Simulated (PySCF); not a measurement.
**One shape, several levels: doublet CH5N+**

Wanted: a comparison of 6 runs (U-revPBE/aug-cc-pVDZ, UB3LYP/aug-cc-pVDZ, UM06-2X/aug-cc-pVDZ, UPBE0/aug-cc-pVDZ, USVWN5/aug-cc-pVDZ, UTPSS/aug-cc-pVDZ) of doublet CH5N+. Input form: a Python script.

The results are computed with PySCF 2.14.0.

1 further run of the same task is left out (set aside as unsound or not needed).

## Step 1: The structure to begin with

The species is CH5N+ (7 atoms), meant as a doublet with charge +1. SMILES of the parent species: `CN`. The coordinates come from a PBE0-D4/def2-TZVP relaxation. That shape belongs to the parent species and isn't relaxed for this state.

Bond lengths: C1–N2 1.453 Å, C1–H3 1.100 Å, C1–H4 1.092 Å, C1–H5 1.092 Å, N2–H6 1.012 Å, N2–H7 1.012 Å. Angles: C1–N2–H6 110.6°, C1–N2–H7 110.6°, N2–C1–H3 115.4°, N2–C1–H4 109.4°, N2–C1–H5 109.4°, H6–N2–H7 106.7°, H3–C1–H4 107.7°, H3–C1–H5 107.7°, H4–C1–H5 106.9°.

## Step 2: A single-point energy at U-revPBE/aug-cc-pVDZ (run 1)

start.xyz

```xyz
7

C     -0.473800    -0.138400    -0.281500
N      0.801600     0.390900     0.170500
H     -0.984400    -0.806400     0.427500
H     -0.327200    -0.690700    -1.212500
H     -1.150500     0.689300    -0.505500
H      1.448000    -0.360600     0.373500
H      0.686300     0.915800     1.027900
```

calc.py

```python
from pyscf import gto, dft

molecule = gto.Mole()
molecule.atom = 'start.xyz'
molecule.charge = 1
molecule.basis = 'aug-cc-pvdz'
molecule.max_memory = 1860
molecule.verbose = 3
molecule.spin = 1
molecule.build()

mf = dft.UKS(molecule, xc='revpbe')
mf.grids.level = 5
mf.conv_tol = 1e-10
mf.kernel()
if not mf.converged:
    mf = mf.newton().run(mf.mo_coeff, mf.mo_occ)

e_tot = mf.e_tot
print('E = %.10f Eh' % e_tot)
```

Run with:

```
OMP_NUM_THREADS=1 python calc.py
```

The log of the run:

```text
WARN: HOMO -0.28991027013125 >= LUMO -0.289910270131249

converged SCF energy = -95.4938413547782  <S^2> = 0.75284805  2S+1 = 2.002846
E = -95.4938413548 Eh
```

Run time: 22 s. Hardware: 1 thread of Arm Neoverse V1, shared host; peak memory 0.45 GiB.

## Step 3: A single-point energy at UB3LYP/aug-cc-pVDZ (run 2)

run.py

```python
from pyscf import gto, dft

mol = gto.M(
    atom='''
C     -0.473800    -0.138400    -0.281500
N      0.801600     0.390900     0.170500
H     -0.984400    -0.806400     0.427500
H     -0.327200    -0.690700    -1.212500
H     -1.150500     0.689300    -0.505500
H      1.448000    -0.360600     0.373500
H      0.686300     0.915800     1.027900
''',
    basis='aug-cc-pvdz',
    spin=1,
    max_memory=1860,
    verbose=3,
    charge=1,
)

mf = dft.UKS(mol)
mf.xc = 'b3lyp'
mf.grids.level = 5
mf.conv_tol = 1e-10
mf.kernel()
if not mf.converged:
    mf = mf.newton().run(mf.mo_coeff, mf.mo_occ)

etot = mf.e_tot
print('Final energy', etot)
```

Run with:

```
OMP_NUM_THREADS=1 python run.py
```

The log of the run:

```text
WARN: HOMO -0.297586171944844 >= LUMO -0.297586171944843

converged SCF energy = -95.5198079821272  <S^2> = 0.75396982  2S+1 = 2.0039659
Final energy -95.51980798212723
```

It took 24 s on 1 thread of Arm Neoverse V1, shared host; peak memory 0.45 GiB.

Runs 3 to 5 aren't shown in full; the table further down has their settings and results.

## Step 4: The energy at UTPSS/aug-cc-pVDZ (run 6)

run.py

```python
from pyscf import gto, dft

mol = gto.M(
    atom='''
C     -0.895352    -0.261538    -0.531958
N      1.514804     0.738694     0.322198
H     -1.860246    -1.523875     0.807858
H     -0.618318    -1.305234    -2.291293
H     -2.174130     1.302588    -0.955257
H      2.736323    -0.681435     0.705813
H      1.296919     1.730611     1.942449
''',
    charge=1,
    spin=1,
    basis='aug-cc-pvdz',
    max_memory=1860,
    unit='bohr',
    verbose=3,
)

ks = dft.UKS(mol)
ks.xc = 'tpss'
ks.grids.level = 5
ks.conv_tol = 1e-10
ks.kernel()
if not ks.converged:
    ks = ks.newton().run(ks.mo_coeff, ks.mo_occ)

e_tot = ks.e_tot
print('E(%s) = %.9f' % ('TPSS', e_tot))
```

Run with:

```
OMP_NUM_THREADS=1 python run.py
```

The log of the run:

```text
WARN: HOMO -0.295254813848073 >= LUMO -0.295254813848072

converged SCF energy = -95.5382367904594  <S^2> = 0.75379626  2S+1 = 2.0037927
E(TPSS) = -95.538236790
```

Run time: 59 s. Hardware: 1 thread of Arm Neoverse V1, shared host; peak memory 0.52 GiB.

## Step 5: All runs side by side

```
run                 level  energy (Eh)  HOMO energy (eV)  LUMO energy (eV)   ⟨S²⟩  wall time
  1  U-revPBE/aug-cc-pVDZ   -95.493841            -15.56            -13.46  0.753       22 s
  2    UB3LYP/aug-cc-pVDZ   -95.519808            -16.97            -12.63  0.754       24 s
  3   UM06-2X/aug-cc-pVDZ   -95.460233            -18.56            -10.90  0.755       62 s
  4     UPBE0/aug-cc-pVDZ   -95.403403            -17.25            -12.15  0.755       23 s
  5    USVWN5/aug-cc-pVDZ   -94.656769            -15.41            -13.87  0.752       17 s
  6     UTPSS/aug-cc-pVDZ   -95.538237            -15.81            -13.26  0.754       59 s
```

## Step 6: Summary of results

```
                                 quantity         value
                      run 6: total energy  -95.53824 Eh
run 6: HOMO energy (highest over α and β)     -15.81 eV
 run 6: LUMO energy (lowest over α and β)     -13.26 eV
                              run 6: ⟨S²⟩         0.754
```

What this shows: Totals of different functionals can't be ranked against each other. All runs together took 3.5 min, the longest 62 s.
